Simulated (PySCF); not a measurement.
PySCF input:

```python
from pyscf import gto, scf, dft

mol = gto.M(
    atom='''
    C     1.27969120    0.01799503    0.11674447
    C    -0.04641183    0.35484800   -0.12605693
    H     1.56535525   -0.96544945    0.48118818
    H     2.07649718    0.73303796   -0.05175505
    H    -0.18059473    1.38076163   -0.49050458
    C    -1.23602420   -0.35185707    0.00185736
    H    -1.25850655   -1.38060421    0.35222871
    H    -2.18628219    0.10633833   -0.24642669
    ''',
    basis='def2-tzvpd',
    charge=-1,
    spin=0,
    verbose=4,
)

mf = dft.RKS(mol, xc='m062x').density_fit(auxbasis='def2-universal-jkfit')
mf.grids.level = 4
mf.conv_tol = 1e-9
mf.max_cycle = 100
mf.max_memory = 1500
mf.kernel()
if not mf.converged:
    mf = mf.newton()
    mf.kernel(mf.make_rdm1())
mf.analyze()
```

Predict the final energy.

-117.25094 Eh (M06-2X/def2-TZVPD).

It need not be the lowest isomer of its formula. Whether it binds its extra electron was not tested at this geometry.
